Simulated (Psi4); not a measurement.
# SiH2S2 (SMILES S[Si]S): wB97X-D/def2-SVP (sweep point 8)

Aim: the vertical electron affinity of SiH2S2 at wB97X-D/def2-SVP (sweep point 8), from 2 runs. 

The results are computed with Psi4 1.11.

4 further runs of the same task are left out: 4 set aside as unsound or not needed.

## (1) The molecule

SiH2S2 has 5 atoms, charge 0, and is taken as a singlet. As SMILES, `S[Si]S`. Geometry: relaxed at PBE0-D4/def2-TZVP. This is one conformer, not always the lowest.

Bond lengths: S1–Si2 2.140 Å, Si2–S3 2.145 Å, S1–H4 1.344 Å, S3–H5 1.346 Å. Angles: S1–Si2–S3 98.2°, Si2–S1–H4 94.8°, Si2–S3–H5 101.2°.

## (2) The energy at wB97X-D/def2-SVP (sweep point 8)

File calc.in:

```
memory 1.6 GB

molecule system {
  S     -1.21074753    -1.93470161    -1.02271978
  Si    -1.23814856     1.83095564     0.44937687
  S      2.69569432     2.11139100     1.38743692
  H     -3.69384766    -1.96947257    -1.55921303
  H      3.54153573    -0.17744528     0.66688435
  units au
  symmetry c1
}

set {
  basis def2-SVP
  reference rks
  puream true
  scf_type pk
  dft_radial_points 250
  dft_spherical_points 1202
}

energy("wb97x-d")
print_variables()
```

Launch:

```sh
$ psi4 -i calc.in -o calc.out -n 1
```

calc.out:

```text
[...]
  Running in c1 symmetry.
[...]
  Nuclear repulsion =  175.698373813974484
[...]
  Multiplicity = 1
[...]
  Nalpha       = 24
  Nbeta        = 24
[...]
    Number of basis functions: 64
[...]
   @RKS iter   1: -1086.70779426270133   -3.69568e-01   4.29257e-03 ADIIS/DIIS
[...]
   @RKS iter   8: -1086.75448326461992   -2.84185e-08   6.30503e-07 DIIS
[...]
    Orbital Energies [Eh]
    ---------------------
    Doubly Occupied:
       1A    -89.022053     2A    -89.016529     3A    -66.299894
       4A     -8.075311     5A     -8.069760     6A     -6.028522
       7A     -6.024952     8A     -6.023214     9A     -6.021910
      10A     -6.019076    11A     -6.016413    12A     -5.433038
      13A     -3.782323    14A     -3.779683    15A     -3.776274
      16A     -0.860305    17A     -0.824840    18A     -0.582186
      19A     -0.524500    20A     -0.466446    21A     -0.401957
      22A     -0.393023    23A     -0.347360    24A     -0.326380
[...]
  @RKS Final Energy: -1086.75448326461992
   => Energetics <=
    Nuclear Repulsion Energy =            175.6983738139744844
    One-Electron Energy =               -1852.1256581016602922
    Two-Electron Energy =                 642.8155908587455087
    DFT Exchange-Correlation Energy =     -53.1420639940858663
    Empirical Dispersion Energy =          -0.0007258415937361
    VV10 Nonlocal Energy =                  0.0000000000000000
    Total Energy =                      -1086.7544832646199211
[...]
 Multipole Moments:
 ------------------------------------------------------------------------------------
     Multipole            Electronic (a.u.)      Nuclear  (a.u.)        Total (a.u.)
 ------------------------------------------------------------------------------------
 L = 1.  Multiply by 2.5417464519 to convert [e a0] to [Debye]
 Dipole X            :         -0.1098603           -0.2084042           -0.3182646
 Dipole Y            :          1.2860579           -1.6423088           -0.3562509
 Dipole Z            :          0.4817661           -0.6886525           -0.2068864
 Magnitude           :                                                    0.5205852
[...]
```

Wall time 34 s (1 thread of Intel Xeon Platinum 8259CL at 2.50GHz (Skylake/Cascade Lake), shared host); peak memory 1.4 GiB.

## (3) The doublet anion, same level

File input.dat:

```
memory 1.6 GB

molecule mol {
  -1 2
  S     -1.21074753    -1.93470161    -1.02271978
  Si    -1.23814856     1.83095564     0.44937687
  S      2.69569432     2.11139100     1.38743692
  H     -3.69384766    -1.96947257    -1.55921303
  H      3.54153573    -0.17744528     0.66688435
  units bohr
  symmetry c1
}

set globals {
  reference uks
  puream true
  scf_type pk
  dft_radial_points 250
  dft_spherical_points 1202
  maxiter 150
}

E, wfn = energy("wb97x-d/def2-SVP", return_wfn=True)
```

Launch:

```sh
$ psi4 -n 1 input.dat output.dat
```

output.dat:

```text
[...]
  Running in c1 symmetry.
[...]
  Nuclear repulsion =  175.698373813974484
[...]
  Multiplicity = 2
[...]
  Nalpha       = 25
  Nbeta        = 24
[...]
    Number of basis functions: 64
[...]
   @UKS iter   1: -1086.66681591850465   -3.28590e-01   5.61273e-03 DIIS/ADIIS
[...]
   @UKS iter   9: -1086.75866011613266   -1.93133e-08   4.04460e-07 DIIS
[...]
   @S^2 Observed:                7.549953997E-01
[...]
    Orbital Energies [Eh]
    ---------------------
    Alpha Occupied:
       1A    -88.803695     2A    -88.797952     3A    -66.029241
       4A     -7.857011     5A     -7.851306     6A     -5.811260
       7A     -5.806737     8A     -5.805727     9A     -5.803205
      10A     -5.800814    11A     -5.797542    12A     -5.164846
      13A     -3.513499    14A     -3.512567    15A     -3.510284
      16A     -0.645754    17A     -0.613916    18A     -0.366604
      19A     -0.318434    20A     -0.260045    21A     -0.192415
      22A     -0.188460    23A     -0.146831    24A     -0.106007
      25A      0.009646
    Alpha Virtual:
[...]
  @UKS Final Energy: -1086.75866011613266
   => Energetics <=
    Nuclear Repulsion Energy =            175.6983738139744844
    One-Electron Energy =               -1862.9779514601059418
    Two-Electron Energy =                 653.8185125746048243
    DFT Exchange-Correlation Energy =     -53.2968692030123137
    Empirical Dispersion Energy =          -0.0007258415937361
    VV10 Nonlocal Energy =                  0.0000000000000000
    Total Energy =                      -1086.7586601161328872
[...]
 Multipole Moments:
 ------------------------------------------------------------------------------------
     Multipole            Electronic (a.u.)      Nuclear  (a.u.)        Total (a.u.)
 ------------------------------------------------------------------------------------
 L = 1.  Multiply by 2.5417464519 to convert [e a0] to [Debye]
 Dipole X            :          0.6266455           -0.2084042            0.4182413
 Dipole Y            :          0.7320106           -1.6423088           -0.9102982
 Dipole Z            :          0.4193608           -0.6886525           -0.2692917
 Magnitude           :                                                    1.0373459
[...]
```

Run time: 53 s. Hardware: 1 thread of Intel Xeon Platinum 8259CL at 2.50GHz (Skylake/Cascade Lake), shared host; peak memory 1.4 GiB.

## (4) Summary of results

At wB97X-D/def2-SVP (sweep point 8):

| quantity | value |
| --- | --- |
| singlet SiH2S2: total energy | -1086.75448 Eh |
| singlet SiH2S2: dipole moment | 1.32 D |
| singlet SiH2S2: HOMO energy | -8.88 eV |
| singlet SiH2S2: LUMO energy | -0.42 eV |
| singlet SiH2S2: HOMO–LUMO gap | 8.46 eV |
| singlet SiH2S2: dispersion energy | -1.91 kJ/mol |
| doublet anion: total energy | -1086.75866 Eh |
| doublet anion: HOMO energy (highest over α and β) | 0.26 eV |
| doublet anion: LUMO energy (lowest over α and β) | 6.39 eV |
| doublet anion: dispersion energy | -1.91 kJ/mol |
| doublet anion: ⟨S²⟩ | 0.755 |
| vertical electron affinity (to the doublet anion) | 0.114 eV |

In words: At fixed nuclei the extra electron is bound by 0.11 eV (2.6 kcal/mol). The basis has no diffuse functions, so the error can be as large as this value. The HOMO (doublet anion) lies at positive energy, 0.26 eV; only total energies tell whether the electron is bound.
